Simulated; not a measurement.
Task: a ladder of methods at one geometry of H₅N₂Si, SMILES N[SiH]N, with the program's Python interface. Give the script and its output. Level of theory (for the species named): MP2, cc-pVDZ basis, multiplicity 2. The script varies method: mp2, ccsd, ccsd_t.

```xyz
8

N    -0.7911    0.4653   -0.9103
Si    0.6647    0.5567   -0.1631
N     0.4645   -0.9918    0.4685
H    -1.3267   -0.1200   -0.3662
H    -1.2922    1.4065   -0.8348
H     0.5126    1.4955    0.9715
H     0.5226   -1.6627   -0.2776
H     1.3376   -1.2067    1.0563
```

`methods_h5n2si.py`
```python
'''H5N2Si at several levels of theory.'''

from dataclasses import dataclass
import warnings

import dft as az


@dataclass(frozen=True)
class Options:
    basis: str = 'cc-pVDZ'


opts = Options()

GEOMETRY = '''
N    -0.79110    0.46530   -0.91030
Si    0.66470    0.55670   -0.16310
N     0.46450   -0.99180    0.46850
H    -1.32670   -0.12000   -0.36620
H    -1.29220    1.40650   -0.83480
H     0.51260    1.49550    0.97150
H     0.52260   -1.66270   -0.27760
H     1.33760   -1.20670    1.05630
'''


def main() -> None:
    warnings.simplefilter('ignore', az.DeckWarning)

    geometry = az.Crystal.molecule()
    for line in GEOMETRY.strip().splitlines():
        symbol, *xyz = line.split()
        geometry = geometry.atom(symbol, [float(v) for v in xyz])

    calculation = geometry.calculation().basis(gaussian=opts.basis).spin('collinear', total=1)

    methods = ['mp2', 'ccsd', 'ccsd_t']
    reports = [calculation.correlation(m).run(threads=1, backend='cpu').report for m in methods]
    print(f'Hartree-Fock reference {reports[0]["reference_energy_ev"] / 27.211386246:.6f} Ha')
    best = reports[-1]['free_energy_ev'] - reports[-1]['reference_energy_ev']
    for method, each in zip(methods, reports):
        gained = each['free_energy_ev'] - each['reference_energy_ev']
        print(f'{method:8s} total {each["free_energy_ev"] / 27.211386246:.6f} Ha  correlation {gained:9.4f} eV  ({100 * gained / best:.1f} % of the last)')


if __name__ == '__main__':
    main()
```

```console
$ python methods_h5n2si.py
Hartree-Fock reference -400.703934 Ha
mp2      total -401.136756 Ha  correlation  -11.7777 eV  (90.4 % of the last)
ccsd     total -401.170632 Ha  correlation  -12.6995 eV  (97.5 % of the last)
ccsd_t   total -401.182831 Ha  correlation  -13.0314 eV  (100.0 % of the last)
```

Notes:
- Total energies depend on the basis set; only differences at equal settings carry meaning.
- The geometry is a force-field or estimated start, not a minimum of this method, and the basis set is short of its limit. A lower total doesn't mark the better method: functionals have no common bound, and MP2 and coupled cluster aren't variational.
- The species is open-shell (spin multiplicity 2).
- Inner cores stay frozen, so this is valence correlation.
- For Al to Cl the sets with a tight d function, cc-pV(X+d)Z, are usual.
- Run time: 14 s on 1 thread of Arm Neoverse V1, on a shared host, peak memory 0.38 GiB.

(Lines on the test bed's own set-up are left out of the output.)
